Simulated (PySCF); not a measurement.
Relatives of furan: gas-phase deprotonation enthalpies (298 K, kJ/mol) at the best site tried

Level of theory: ωB97X-D3(BJ)/ma-def2-TZVP single points in PySCF, grid level 2; every species was optimised with PBE0-D3(BJ)/ma-def2-SVP. Enthalpies at 298.15 K use unscaled PBE0-D3(BJ)/ma-def2-SVP harmonic frequencies.

Starting point: furan, `c1ccoc1` (C4H4O), 1647 (`[c-]1ccco1`).

```jsonl
{"molecule": "pyrrole, c1cc[nH]c1 (C4H5N)", "value": "1515", "change": "-132", "site or products": "c1cc[n-]c1"}
{"molecule": "thiophene, c1ccsc1 (C4H4S)", "value": "1622", "change": "-26", "site or products": "[c-]1cccs1"}
```

Gas phase, one low conformer a species, no spin-orbit coupling; the best conformer of a species may have been missed, which can turn small differences round.

Problem. How does the value change on going from the starting point to 1H-phosphole, `c1cc[pH]c1` (C4H5P)?

Solution. It falls by 217 to 1430 (`c1cc[p-]c1`).

Differences come from unrounded values, so a last digit can differ from that of the printed terms.

Run times: 4 timed runs behind this (inputs of 9 to 10 atoms) took 4.5 to 12 min of wall time each, on one thread of various AMD EPYC and Arm Neoverse processors. The hosts were shared with other jobs, which can slow a run.
